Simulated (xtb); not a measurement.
**SiPH5F+ (SMILES F[SiH2][PH3+]): GFN2-xTB (symmetry threshold 0.05)**

We compute vibrational wavenumbers of SiPH5F+. 

Program for the calculation: xtb 6.7.1 later snapshot.

4 further runs of the same task are left out: 4 set aside as unsound or not needed.

### 1 The system as given

SiPH5F+ has 8 atoms, charge +1, and is taken as a singlet. SMILES: `F[SiH2][PH3+]`. The shape was relaxed beforehand at GFN2-xTB.

Bond lengths: F1–Si2 1.587 Å, Si2–P3 2.354 Å, Si2–H4 1.449 Å, Si2–H5 1.449 Å, P3–H6 1.378 Å, P3–H7 1.376 Å, P3–H8 1.378 Å. Some angles: F1–Si2–P3 98.5°, F1–Si2–H4 109.4°, F1–Si2–H5 109.5°, P3–Si2–H4 104.5°, P3–Si2–H5 104.5°, Si2–P3–H6 117.3°, Si2–P3–H7 115.8°, Si2–P3–H8 117.3°, H4–Si2–H5 126.4°, H6–P3–H7 101.3°.

### 2 The harmonic vibrations at GFN2-xTB (symmetry threshold 0.05)

Contents of input.inp:

```
$symmetry
   desy=0.05
$end
```

Contents of geom.xyz:

```xyz
8

F     -1.67627100     1.33622200    -0.12178300
Si    -0.53453700     0.64689500    -0.98113800
P      0.51050900    -0.57159800     0.74105900
H     -1.12035300    -0.36413700    -1.83841700
H      0.44495900     1.64202500    -1.36912900
H      1.04120400     0.14521300     1.79170700
H      1.58989600    -1.33643800     0.36271400
H     -0.25539600    -1.49816100     1.41498800
```

The run is started by

```sh
xtb geom.xyz --gfn 2 --chrg 1 --uhf 0 -I input.inp --hess --parallel 1 > geom.out 2> xtb.err
```

Output:

```text
* xtb version 6.7.1
[...]
          :  # basis functions                  29          :
[...]
          :  # electrons                        20          :
[...]
          :  Hamiltonian                  GFN2-xTB          :
[...]
          :  net charge                          1          :
          :  unpaired electrons                  0          :
[...]
   *** convergence criteria satisfied after 11 iterations ***
[...]
         ::                     SUMMARY                     ::
         :::::::::::::::::::::::::::::::::::::::::::::::::::::
         :: total energy             -11.149474791416 Eh    ::
         :: gradient norm              0.000023795557 Eh/a0 ::
         :: HOMO-LUMO gap              5.607791369062 eV    ::
         ::.................................................::
         :: SCC energy               -11.219104161580 Eh    ::
         :: -> isotropic ES            0.126365398968 Eh    ::
         :: -> anisotropic ES         -0.006781960298 Eh    ::
         :: -> anisotropic XC          0.000657549185 Eh    ::
         :: -> dispersion             -0.003194193725 Eh    ::
         :: repulsion energy           0.069629370163 Eh    ::
         :: add. restraining           0.000000000000 Eh    ::
         :: total charge               1.000000000000 e     ::
         :::::::::::::::::::::::::::::::::::::::::::::::::::::
[...]
        10        2.0000           -0.6361426             -17.3103 (HOMO)
        11                         -0.4300630             -11.7026 (LUMO)
[...]
     #   Z          covCN         q      C6AA      α(0)
     1   9          0.706    -0.187    11.116     3.937
     2  14          3.458     0.576   100.641    19.524
     3  15          3.842     0.183   152.350    22.172
     4   1          0.922     0.048     2.346     2.395
     5   1          0.922     0.048     2.346     2.395
     6   1          0.977     0.119     1.620     1.989
     7   1          0.978     0.095     1.825     2.111
     8   1          0.977     0.119     1.619     1.988
[...]
     #   Z sym  total        # sym  WBO       # sym  WBO       # sym  WBO
 ---------------------------------------------------------------------------
     1   9      1.327 --     2      1.232
     2  14      3.721 --     1      1.232     5      0.861     4      0.861
                             3      0.667
     3  15      3.581 --     7      0.936     6      0.923     8      0.923
                             2      0.667
     4   1      0.998 --     2      0.861
     5   1      0.998 --     2      0.861
     6   1      0.986 --     3      0.923
     7   1      0.991 --     3      0.936
     8   1      0.986 --     3      0.923
 ---------------------------------------------------------------------------
[...]
molecular dipole:
                 x           y           z       tot (Debye)
 q only:        0.589      -0.395      -0.275
   full:        0.714      -0.503      -0.229       2.296
molecular quadrupole (traceless):
[...]
 projected vibrational frequencies (cm⁻¹)
eigval :       -0.00    -0.00     0.00     0.00     0.00     0.00
eigval :       44.49   143.89   298.15   323.10   354.22   481.95
eigval :      501.75   668.15   680.59   889.48   970.37  1041.78
eigval :     1042.13  2380.00  2381.89  2395.48  2440.58  2454.40
 reduced masses (amu)
    1:      8.75    2:      7.14    3:      7.33    4:     10.34    5:      5.59    6:      3.31
    7:      1.11    8:      5.54    9:      1.06   10:      2.80   11:      1.73   12:      1.24
   13:      1.08   14:      1.07   15:      1.06   16:     16.12   17:      1.12   18:      1.03
[...]
         ::                  THERMODYNAMIC                  ::
         :::::::::::::::::::::::::::::::::::::::::::::::::::::
         :: total free energy         -11.134611514993 Eh   ::
         ::.................................................::
         :: total energy              -11.149474792334 Eh   ::
         :: zero point energy           0.044407018841 Eh   ::
         :: G(RRHO) w/o ZPVE           -0.029543741500 Eh   ::
         :: G(RRHO) contrib.            0.014863277342 Eh   ::
         :::::::::::::::::::::::::::::::::::::::::::::::::::::
[...]
          | TOTAL ENERGY              -11.149474792334 Eh   |
          | TOTAL ENTHALPY            -11.097751370188 Eh   |
          | TOTAL FREE ENERGY         -11.134611514993 Eh   |
          | GRADIENT NORM               0.000022674519 Eh/α |
[...]
```

Standard error:

```text
normal termination of xtb
```

It also wrote vibspectrum:

```text
$vibrational spectrum
#  mode     symmetry     wave number   IR intensity    selection rules
#                         cm**(-1)      (km*mol⁻¹)        IR
     1                      -0.00         0.00000          -
     2                      -0.00         0.00000          -
     3                       0.00         0.00000          -
     4                       0.00         0.00000          -
     5                       0.00         0.00000          -
     6                       0.00         0.00000          -
     7        a             44.49         1.24846         YES
     8        a            143.89        13.01426         YES
     9        a            298.15         0.32256         YES
    10        a            323.10        34.34728         YES
    11        a            354.22        47.58403         YES
    12        a            481.95        90.41408         YES
    13        a            501.75        21.76192         YES
    14        a            668.15       105.62244         YES
    15        a            680.59       237.35793         YES
    16        a            889.48       190.70815         YES
    17        a            970.37        35.75037         YES
    18        a           1041.78         3.09897         YES
    19        a           1042.13         5.51094         YES
    20        a           2380.00         5.73536         YES
    21        a           2381.89         8.14019         YES
    22        a           2395.48       116.36209         YES
    23        a           2440.58        19.84102         YES
    24        a           2454.40        14.16959         YES
$end
```

Wall time 0.11 s (1 thread of Arm Neoverse V2, shared host).

### 3 Summary of results

At GFN2-xTB (symmetry threshold 0.05):

```
                      quantity         value
                  total energy  -11.14947 Eh
                   HOMO energy     -17.31 eV
                   LUMO energy     -11.70 eV
                 HOMO–LUMO gap       5.61 eV
             dispersion energy  -8.39 kJ/mol
mean polarisability (D4 model)    56.5 bohr³
    lowest harmonic wavenumber       44 cm⁻¹
   highest harmonic wavenumber     2454 cm⁻¹
             zero-point energy  116.6 kJ/mol
```

All 18 modes are real, so the shape is a minimum at this level.
